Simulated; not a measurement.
# PBE0-DH-D3(BJ)-ATM/MINI (density fitting with def2-universal-jkfit, damping of r2scan) run of CH2O (formaldehyde)

Wanted: a geometry optimisation of CH2O (formaldehyde). 

The calculation is run with an electronic-structure code.

### Step 1. The structure to begin with

CH2O has 4 atoms, charge 0, and is taken as a singlet. As SMILES, `C=O`. Geometry: relaxed at PBE0-D4/def2-TZVP. The run starts from this shape.

Bond lengths: C1–O2 1.195 Å, C1–H3 1.109 Å, C1–H4 1.109 Å. Angles: O2–C1–H3 122.0°, O2–C1–H4 122.0°, H3–C1–H4 116.0°.

### Step 2. A geometry optimisation at PBE0-DH-D3(BJ)-ATM/MINI (density fitting with def2-universal-jkfit, damping of r2scan)

The input, in.yaml:

```yaml
crystal:
  periodic: [false, false, false]
  atoms:
    - {symbol: C, position_ang: [-0.002800, -0.002200, -0.003300]}
    - {symbol: O, position_ang: [0.692000, 0.544400, 0.801300]}
    - {symbol: H, position_ang: [-0.544800, 0.559700, -0.790500]}
    - {symbol: H, position_ang: [-0.144300, -1.101900, -0.007500]}
basis:
  gaussian:
    orbitals: MINI.json
    fitting:
      mean_field: def2-universal-jkfit
hamiltonian:
  xc: {name: PBE0-DH}
  dispersion: {method: d3bjatm, functional: r2scan}
  pseudopotentials:
    relativity: none
relax:
  max_displacement: 0.05
output:
  orbitals: {seedname: orbitals}
```

The basis set MINI is read from a file made from the Basis Set Exchange's data (not shown).

Command:

```
$ dft run in.yaml --threads 1 --pin off --max-ram 2610MiB --events-out events.jsonl --progress --plain --runs-dir runs
```

What it wrote:

```text
Warning: RAYON_NUM_THREADS=1 ignored (pool sized by the plan → 1); use --threads N
The last accepted step is kept in runs//last_step.txt (removed where the run ends without a failure and the disk answers)
Functional definition: PBE0-DH
  name "PBE0-DH"
  parameter a = 1/2
  parameter c = 1/8
  exchange = (1 - a)*pbe_x + a*exact_x
  correlation = (1 - c)*pbe_c + c*(mp2_os + mp2_ss)
188 factors; integrals over basis functions are off by at most 9.5e-4 eV
mean field evaluation 1: about -3084.0566 eV, gradient 2.5e1 eV
mean field evaluation 2: about -3084.0573 eV, gradient 2.5e1 eV
mean field evaluation 4: about -3086.0907 eV, gradient 2.0e0 eV
mean field evaluation 8: about -3086.1025 eV, gradient 7.0e-3 eV
mean field -3086.10253455 eV, -113.4121763091 hartree, gradient 4.9e-6 eV, S^2 0.000000; 0 other end points of the search recorded, 0 dependent functions left out
2 core orbitals not correlated: weight in the atoms' cores, before any rotation towards them, 1.000 or more for the frozen orbitals, at most 0.000 for the correlated occupied ones
reference -3086.10254327 eV, -113.4121766296 hartree; 6, 6 occupied and 4, 4 virtual orbitals, 188 factors
second order -3.69849217 eV of doubles, -0.00000000 eV of singles
the calculation of the forces begins
relax step   1: F+E_penalty+E_count = -3086.57196475 eV  Δ(F+E_penalty+E_count) = +0.000e0 eV  max|allowed force component| = 8.140e0 eV/Å  Δτ_max = 0.0000 Å  (32 SCF iters, accepted)
these checks for a lower state are left out or cut short: starts, cluster_reference, orbital_swaps, neighbouring_geometries, increment
188 factors; integrals over basis functions are off by at most 9.5e-4 eV
mean field evaluation 16: about -3086.7386 eV, gradient 3.7e-2 eV
mean field -3086.73977591 eV, -113.4355944975 hartree, gradient 1.2e-6 eV, S^2 0.000000; 0 other end points of the search recorded, 0 dependent functions left out
2 core orbitals not correlated: weight in the atoms' cores, before any rotation towards them, 1.000 or more for the frozen orbitals, at most 0.000 for the correlated occupied ones
reference -3086.73978459 eV, -113.4355948165 hartree; 6, 6 occupied and 4, 4 virtual orbitals, 188 factors
second order -4.05304619 eV of doubles, -0.00000000 eV of singles
the calculation of the forces begins
relax step   2: F+E_penalty+E_count = -3087.25352254 eV  Δ(F+E_penalty+E_count) = -6.816e-1 eV  max|allowed force component| = 3.527e0 eV/Å  Δτ_max = 0.0487 Å  (33 SCF iters, accepted)
these checks for a lower state are left out or cut short: starts, cluster_reference, orbital_swaps, neighbouring_geometries, increment
188 factors; integrals over basis functions are off by at most 9.5e-4 eV
mean field -3087.06935155 eV, -113.4477061786 hartree, gradient 6.3e-7 eV, S^2 0.000000; 0 other end points of the search recorded, 0 dependent functions left out
2 core orbitals not correlated: weight in the atoms' cores, before any rotation towards them, 1.000 or more for the frozen orbitals, at most 0.000 for the correlated occupied ones
reference -3087.06936031 eV, -113.4477065007 hartree; 6, 6 occupied and 4, 4 virtual orbitals, 188 factors
second order -4.40950767 eV of doubles, -0.00000000 eV of singles
the calculation of the forces begins
relax step   3: F+E_penalty+E_count = -3087.62766130 eV  Δ(F+E_penalty+E_count) = -3.741e-1 eV  max|allowed force component| = 1.315e0 eV/Å  Δτ_max = 0.0492 Å  (34 SCF iters, accepted)
these checks for a lower state are left out or cut short: starts, cluster_reference, orbital_swaps, neighbouring_geometries, increment
188 factors; integrals over basis functions are off by at most 9.5e-4 eV
mean field evaluation 32: about -3087.1010 eV, gradient 2.1e-2 eV
mean field -3087.10125805 eV, -113.4488787211 hartree, gradient 7.5e-6 eV, S^2 0.000000; 0 other end points of the search recorded, 0 dependent functions left out
2 core orbitals not correlated: weight in the atoms' cores, before any rotation towards them, 1.000 or more for the frozen orbitals, at most 0.000 for the correlated occupied ones
reference -3087.10126696 eV, -113.4488790485 hartree; 6, 6 occupied and 4, 4 virtual orbitals, 188 factors
second order -4.70280871 eV of doubles, -0.00000000 eV of singles
the calculation of the forces begins
relax step   4: F+E_penalty+E_count = -3087.69626885 eV  Δ(F+E_penalty+E_count) = -6.861e-2 eV  max|allowed force component| = 3.637e-1 eV/Å  Δτ_max = 0.0500 Å  (30 SCF iters, accepted)
these checks for a lower state are left out or cut short: starts, cluster_reference, orbital_swaps, neighbouring_geometries, increment
188 factors; integrals over basis functions are off by at most 9.5e-4 eV
mean field -3087.11799769 eV, -113.4494938914 hartree, gradient 2.4e-6 eV, S^2 0.000000; 0 other end points of the search recorded, 0 dependent functions left out
2 core orbitals not correlated: weight in the atoms' cores, before any rotation towards them, 1.000 or more for the frozen orbitals, at most 0.000 for the correlated occupied ones
reference -3087.11800657 eV, -113.4494942175 hartree; 6, 6 occupied and 4, 4 virtual orbitals, 188 factors
second order -4.64292030 eV of doubles, -0.00000000 eV of singles
the calculation of the forces begins
relax step   5: F+E_penalty+E_count = -3087.70550666 eV  Δ(F+E_penalty+E_count) = -9.238e-3 eV  max|allowed force component| = 3.696e-2 eV/Å  Δτ_max = 0.0157 Å  (29 SCF iters, accepted)
these checks for a lower state are left out or cut short: starts, cluster_reference, orbital_swaps, neighbouring_geometries, increment
188 factors; integrals over basis functions are off by at most 9.5e-4 eV
mean field -3087.11738056 eV, -113.4494712122 hartree, gradient 8.1e-6 eV, S^2 0.000000; 0 other end points of the search recorded, 0 dependent functions left out
2 core orbitals not correlated: weight in the atoms' cores, before any rotation towards them, 1.000 or more for the frozen orbitals, at most 0.000 for the correlated occupied ones
reference -3087.11738943 eV, -113.4494715383 hartree; 6, 6 occupied and 4, 4 virtual orbitals, 188 factors
second order -4.64825520 eV of doubles, -0.00000000 eV of singles
the calculation of the forces begins
relax step   6: F+E_penalty+E_count = -3087.70555637 eV  Δ(F+E_penalty+E_count) = -4.970e-5 eV  max|allowed force component| = 5.701e-3 eV/Å  Δτ_max = 0.0015 Å  (21 SCF iters, accepted)
188 factors; integrals over basis functions are off by at most 9.5e-4 eV
mean field -3087.11738056 eV, -113.4494712122 hartree, gradient 8.1e-6 eV, S^2 0.000000; 1 other end points of the search recorded, 0 dependent functions left out
2 core orbitals not correlated: weight in the atoms' cores, before any rotation towards them, 1.000 or more for the frozen orbitals, at most 0.000 for the correlated occupied ones
reference -3087.11738943 eV, -113.4494715383 hartree; 6, 6 occupied and 4, 4 virtual orbitals, 188 factors
second order -4.64825520 eV of doubles, -0.00000000 eV of singles
the calculation of the forces begins
Total energy: -3087.70556524 eV, -113.4710866005 hartree
Atom 0 at     0.003474     0.002902     0.004395 Å, force    -0.000085    -0.002700    -0.005701 eV/Å
Atom 1 at     0.768226     0.604302     0.889422 Å, force     0.002599     0.002932     0.004903 eV/Å
Atom 2 at    -0.605757     0.608929    -0.876932 Å, force    -0.000952    -0.001386     0.000996 eV/Å
Atom 3 at    -0.165843    -1.216133    -0.016885 Å, force    -0.001562     0.001155    -0.000198 eV/Å
Dipole moment:    -0.247003    -0.194356    -0.286091 e Å
```

It took 3.9 s on 1 thread of Arm Neoverse V2, shared host.

The path in brief:

```
step  energy from the first frame kept (eV)  largest force (eV/Å)
   1                                 0.0000               12.0937
   2                                -0.6816                5.2400
   3                                -1.0557                1.5304
   4                                -1.1243                0.5401
   5                                -1.1335                0.0551
   6                                -1.1336                0.0063
```

After the run. Bond lengths: C1–O2 1.315 Å, C1–H3 1.231 Å, C1–H4 1.231 Å. Angles: O2–C1–H3 123.0°, O2–C1–H4 123.0°, H3–C1–H4 114.0°.

### Step 3. Results

At PBE0-DH-D3(BJ)-ATM/MINI (density fitting with def2-universal-jkfit, damping of r2scan), 2 core orbitals frozen:

| quantity | value |
| --- | --- |
| total energy at the end | -113.47109 Eh |
| dipole moment | 2.04 D |
| HOMO energy (SCF part's orbitals) | -10.08 eV |
| LUMO energy (SCF part's orbitals) | -1.27 eV |
| HOMO–LUMO gap (SCF part's orbitals) | 8.81 eV |
| dispersion energy | -0.69 kJ/mol |

In words: At the final geometry: Bond lengths: C1–O2 1.315 Å, C1–H3 1.231 Å, C1–H4 1.231 Å. Angles: O2–C1–H3 123.0°, O2–C1–H4 123.0°, H3–C1–H4 114.0°. The optimisation took 5 steps and changed the energy by -1.134 eV.
